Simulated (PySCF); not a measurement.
# 3-pyrroline: NMR shifts, electronic excitations and K edges in gas and solvents, part 2 of 2

PySCF 2.14.0. Atoms count from 0.

### 6 Excited states and response: PBE0/def2-SVPD in chloroform

Job settings and geometry (Å):

```
{"job": {"kind": "uv", "xc": "PBE0", "basis": "def2-SVPD", "solvent": "chloroform", "nstates": 6, "ntriplets": 0}, "charge": 0, "multiplicity": 1}
C      0.383222     1.230060     0.110371
C     -0.903645     0.884458     0.035784
C     -1.019918    -0.600050    -0.203493
N      0.329762    -1.125639     0.004292
C      1.250051     0.009415    -0.071744
H      0.771108     2.244876     0.221931
H     -1.755822     1.566364     0.075255
H     -1.370411    -0.789143    -1.238751
H     -1.748408    -1.100069     0.456625
H      0.379497    -1.513494     0.941275
H      2.054493    -0.078862     0.677632
H      1.757797     0.050559    -1.057054
```

With the program's defaults for keys left out, this is: TDDFT PBE0/def2-SVPD, vertical, IEF-PCM chloroform (non-equilibrium linear response), core orbitals frozen in the response.

The log of the run:

```text
coarse grid: 9752 points
cycle   1  E = -210.9112006063  dE =  5.658e-01  |g| = 3.088e-01  |ddm| = 5.048e+00
cycle   2  E = -210.9084992919  dE =  2.701e-03  |g| = 3.439e-01  |ddm| = 2.404e+00
cycle   3  E = -210.9376976697  dE = -2.920e-02  |g| = 4.391e-02  |ddm| = 1.114e+00
cycle   4  E = -210.9380328110  dE = -3.351e-04  |g| = 1.763e-02  |ddm| = 1.263e-01
cycle   5  E = -210.9381006791  dE = -6.787e-05  |g| = 5.004e-03  |ddm| = 4.871e-02
cycle   6  E = -210.9381064878  dE = -5.809e-06  |g| = 4.511e-04  |ddm| = 2.877e-02
final grid: 93432 points
cycle   7  E = -210.9658813887  dE = -2.351e-05  |g| = 6.638e-03  |ddm| = 9.921e-02
cycle   8  E = -210.9658774258  dE =  3.963e-06  |g| = 7.848e-03  |ddm| = 3.034e-02
cycle   9  E = -210.9658932818  dE = -1.586e-05  |g| = 4.603e-04  |ddm| = 1.568e-02
cycle  10  E = -210.9658933206  dE = -3.874e-08  |g| = 2.044e-04  |ddm| = 1.597e-03
cycle  11  E = -210.9658933295  dE = -8.883e-09  |g| = 3.016e-05  |ddm| = 6.801e-04
cycle  12  E = -210.9658933297  dE = -1.967e-10  |g| = 1.011e-05  |ddm| = 2.198e-04
converged SCF energy = -210.9658933297

Static polarisability (au): isotropic 66.986, principal 53.816 66.176 80.966

Singlet excitations
state   eV       nm        f      main configurations
  1   5.7272    216.5   0.02919   H->L 0.91, H-1->L 0.09
  2   6.1595    201.3   0.00857   H->L+1 0.96
  3   6.8189    181.8   0.00743   H-1->L+1 0.92
  4   6.9682    177.9   0.27890   H-1->L 0.85
  5   7.1766    172.8   0.00522   H->L+2 0.96
  6   7.4098    167.3   0.00686   H->L+3 0.70, H->L+4 0.20
```

Wall time 12 s (1 thread of Arm Neoverse V1, shared host); peak memory 0.72 GiB.

In short: HOMO -6.57 eV, LUMO 0.46 eV; lowest singlet 5.73 eV.

### 7 Ultraviolet spectrum: PBE0/def2-SVPD in tetrahydrofuran

Same as in step 6 but for these lines:

```diff
@@ -1,2 +1,2 @@
-{"job": {"kind": "uv", "xc": "PBE0", "basis": "def2-SVPD", "solvent": "chloroform", "nstates": 6, "ntriplets": 0}, "charge": 0, "multiplicity": 1}
+{"job": {"kind": "uv", "xc": "PBE0", "basis": "def2-SVPD", "solvent": "tetrahydrofuran", "nstates": 6, "ntriplets": 0}, "charge": 0, "multiplicity": 1}
 C      0.383222     1.230060     0.110371
```

Level: TDDFT PBE0/def2-SVPD, vertical, IEF-PCM tetrahydrofuran (non-equilibrium linear response), core orbitals frozen in the response.

The log of the run:

```text
coarse grid: 9752 points
cycle   1  E = -210.9121866505  dE =  5.649e-01  |g| = 3.072e-01  |ddm| = 5.049e+00
cycle   2  E = -210.9098671396  dE =  2.320e-03  |g| = 3.402e-01  |ddm| = 2.447e+00
cycle   3  E = -210.9384446575  dE = -2.858e-02  |g| = 4.358e-02  |ddm| = 1.123e+00
cycle   4  E = -210.9387744687  dE = -3.298e-04  |g| = 1.765e-02  |ddm| = 1.317e-01
cycle   5  E = -210.9388427103  dE = -6.824e-05  |g| = 4.900e-03  |ddm| = 4.780e-02
cycle   6  E = -210.9388483009  dE = -5.591e-06  |g| = 4.400e-04  |ddm| = 3.006e-02
final grid: 93432 points
cycle   7  E = -210.9666162852  dE = -2.360e-05  |g| = 6.604e-03  |ddm| = 9.969e-02
cycle   8  E = -210.9666125349  dE =  3.750e-06  |g| = 7.766e-03  |ddm| = 3.077e-02
cycle   9  E = -210.9666280671  dE = -1.553e-05  |g| = 4.573e-04  |ddm| = 1.586e-02
cycle  10  E = -210.9666281053  dE = -3.823e-08  |g| = 2.029e-04  |ddm| = 1.633e-03
cycle  11  E = -210.9666281141  dE = -8.758e-09  |g| = 2.999e-05  |ddm| = 6.816e-04
cycle  12  E = -210.9666281143  dE = -1.965e-10  |g| = 9.754e-06  |ddm| = 2.280e-04
converged SCF energy = -210.9666281143

Static polarisability (au): isotropic 69.307, principal 55.955 68.246 83.720

Singlet excitations
state   eV       nm        f      main configurations
  1   5.7476    215.7   0.02936   H->L 0.91, H-1->L 0.09
  2   6.1870    200.4   0.00853   H->L+1 0.96
  3   6.8398    181.3   0.00819   H-1->L+1 0.92
  4   6.9817    177.6   0.27291   H-1->L 0.85, H->L 0.08
  5   7.2034    172.1   0.00450   H->L+2 0.96
  6   7.4388    166.7   0.00544   H->L+3 0.74, H->L+4 0.15
```

It took 14 s on 1 thread of Arm Neoverse V1, shared host; peak memory 0.77 GiB.

Key values: HOMO -6.58 eV, LUMO 0.46 eV; lowest singlet 5.75 eV.

### 8 K-edge absorption: BHandHLYP/aug-pcX-1+pcseg-1

Same as in step 7 but for these lines:

```diff
@@ -1,2 +1,2 @@
-{"job": {"kind": "uv", "xc": "PBE0", "basis": "def2-SVPD", "solvent": "tetrahydrofuran", "nstates": 6, "ntriplets": 0}, "charge": 0, "multiplicity": 1}
+{"job": {"kind": "xas", "xc": "BHandHLYP", "basis": {"default": "aug-pcX-1", "H": "pcseg-1"}}, "charge": 0, "multiplicity": 1}
 C      0.383222     1.230060     0.110371
```

With the program's defaults for keys left out, this is: core-valence-separated TDA BHandHLYP/aug-pcX-1 H:pcseg-1, K edges, non-relativistic, gas phase.

The log of the run:

```text
coarse grid: 9752 points
cycle   1  E = -211.1284062101  dE =  7.624e-01  |g| = 3.075e-01  |ddm| = 4.454e+00
cycle   2  E = -211.1454258353  dE = -1.702e-02  |g| = 2.053e-01  |ddm| = 7.046e-01
cycle   3  E = -211.1539839566  dE = -8.558e-03  |g| = 6.221e-02  |ddm| = 2.540e-01
cycle   4  E = -211.1547498392  dE = -7.659e-04  |g| = 1.361e-02  |ddm| = 7.821e-02
cycle   5  E = -211.1547887714  dE = -3.893e-05  |g| = 4.698e-03  |ddm| = 2.337e-02
cycle   6  E = -211.1547939944  dE = -5.223e-06  |g| = 5.787e-04  |ddm| = 6.835e-03
final grid: 93432 points
cycle   7  E = -211.1913521806  dE = -5.849e-05  |g| = 2.994e-03  |ddm| = 4.102e-02
cycle   8  E = -211.1913526642  dE = -4.836e-07  |g| = 2.460e-03  |ddm| = 8.380e-03
cycle   9  E = -211.1913541201  dE = -1.456e-06  |g| = 2.278e-04  |ddm| = 3.667e-03
cycle  10  E = -211.1913541316  dE = -1.154e-08  |g| = 9.547e-05  |ddm| = 4.396e-04
cycle  11  E = -211.1913541335  dE = -1.855e-09  |g| = 2.297e-05  |ddm| = 1.093e-04
cycle  12  E = -211.1913541336  dE = -1.437e-10  |g| = 4.854e-06  |ddm| = 3.790e-05
converged SCF energy = -211.1913541336

C K edge
   eV          f      from atoms
  282.751   0.00002   C1 C0
  282.755   0.12231   C0 C1
  285.712   0.00957   C0 C1
  285.737   0.02200   C1 C0
  286.201   0.03495   C4 C2
  286.203   0.00327   C2 C4
  286.506   0.00056   C2 C4
  286.509   0.00599   C4 C2
  286.700   0.00283   C1 C0
  286.721   0.00268   C0 C1
  286.822   0.00053   C4 C2
  286.823   0.04550   C2 C4
  286.903   0.00012   C0 C1
  286.906   0.00045   C1 C0
  287.048   0.00148   C0 C1
  287.063   0.00167   C1 C0
  287.371   0.00948   C4
  287.371   0.01703   C2
  287.557   0.00201   C1 C0
  287.576   0.00044   C0 C1

N K edge
   eV          f      from atoms
  399.442   0.01765   N3
  400.673   0.00700   N3
  401.087   0.00341   N3
  401.152   0.00257   N3
  401.330   0.00182   N3
  401.612   0.00855   N3
  401.898   0.00801   N3
  401.981   0.00508   N3
```

It took 13 s on 1 thread of Arm Neoverse V1, shared host; peak memory 0.83 GiB.

### 9 Comparing the runs: NMR shifts

Shifts (ppm), means over like atoms, with basis size and wall time:

| run | C0 | C2 | H5 | H7 | H9 | N3 | functions | time |
| --- | --- | --- | --- | --- | --- | --- | --- | --- |
| PBE0/pcSseg-1 in chloroform | 140.1 | 58.1 | 6.21 | 3.65 | 0.70 | 39.5 | 120 | 11 s |
| PBE0/pcSseg-1 in tetrahydrofuran | 140.3 | 58.2 | 6.23 | 3.66 | 0.75 | 39.3 | 120 | 7.5 s |

The continuum's effect on the ground state:

| solvent | ε | polarisation energy (Eh) | μ (D) |
| --- | --- | --- | --- |
| chloroform | 4.71 | -0.0051 | 1.47 |
| tetrahydrofuran | 7.43 | -0.0060 | 1.51 |

### 10 Run by run: electronic excitations

Excitations and ground-state properties, with basis size and wall time:

```
                              run  lowest singlet (eV)  brightest (eV)      f  gap (eV)  α (Å³)  μ (D)  functions  time
                   PBE0/def2-SVPD                 5.63            7.08  0.176      6.94    7.98   1.19        156  16 s
     PBE0/def2-SVPD in chloroform                 5.73            6.97  0.279      7.03    9.93   1.47        156  12 s
PBE0/def2-SVPD in tetrahydrofuran                 5.75            6.98  0.273      7.04   10.27   1.52        156  14 s
```

The continuum's effect on the ground state:

```csv
solvent,ε,polarisation energy (Eh),μ (D)
chloroform,4.71,-0.0050,1.47
tetrahydrofuran,7.43,-0.0059,1.52
```

### 11 What came out

This closing draws on all 2 parts.

| quantity | value |
| --- | --- |
| point group | Cs |
| rotational constants (main isotopes) | 7.74, 7.64, 4.14 GHz |
| ¹³C shifts against TMS (PBE0/pcSseg-1, chloroform, means over atoms taken as alike) | 140.1, 58.1 ppm |
| ¹H shifts against TMS (PBE0/pcSseg-1, chloroform, means over atoms taken as alike) | 6.21, 3.65, 0.70 ppm |
| ¹⁵N shifts against NH3 (PBE0/pcSseg-1, chloroform) | 39.5 ppm |
| lowest singlet (PBE0/def2-SVPD) | 5.63 eV (220 nm), f = 0.016 |
| brightest single state of those computed | state 5, 7.08 eV, f = 0.176 |
| C K edge | first line 282.75 eV, strongest 282.75 eV (f = 0.122) |
| N K edge | first line 399.44 eV, strongest 399.44 eV (f = 0.018) |
| range of the shift of N3 | 39.3 to 39.5 ppm |
| range of the lowest singlet | 5.63 to 5.75 eV |

**Reading.** C0, C1 (mean) (alkene CH) lies farthest downfield among carbon, at 140.1 ppm; the olefinic region. H5, H6 (mean) (hydrogen on an alkene CH) lies farthest downfield among hydrogen, at 6.21 ppm; a vinylic proton, deshielded by the sp2 carbon and the C=C anisotropy. At PBE0/pcSseg-1: The largest span, 211 ppm, is at C0, C1, where the paramagnetic term is -211 ppm. The first singlet state (HOMO→LUMO 0.93) lies at 5.63 eV and is weak; of the 6 states computed, the strongest absorption comes from state 5 at 7.08 eV. States above −ε(HOMO) lie where TDDFT describes them poorly and they hang on the basis; the brightest is among them. At the C edge the strongest single line lifts a 1s electron of C0 and C1 into LUMO+4 (weight 0.82), 0.0 eV above the first line. Absolute edge energies from this method are off by several eV; spacings are better. The continuum holds electrostatics alone: no hydrogen bonds to the solvent, and the gas-phase geometry is kept. The lowest singlet runs from 5.63 eV (PBE0/def2-SVPD) to 5.75 eV (PBE0/def2-SVPD in tetrahydrofuran), while the orbital gap spans 6.94 to 7.04 eV. The lowest state need not be the same one in every run.
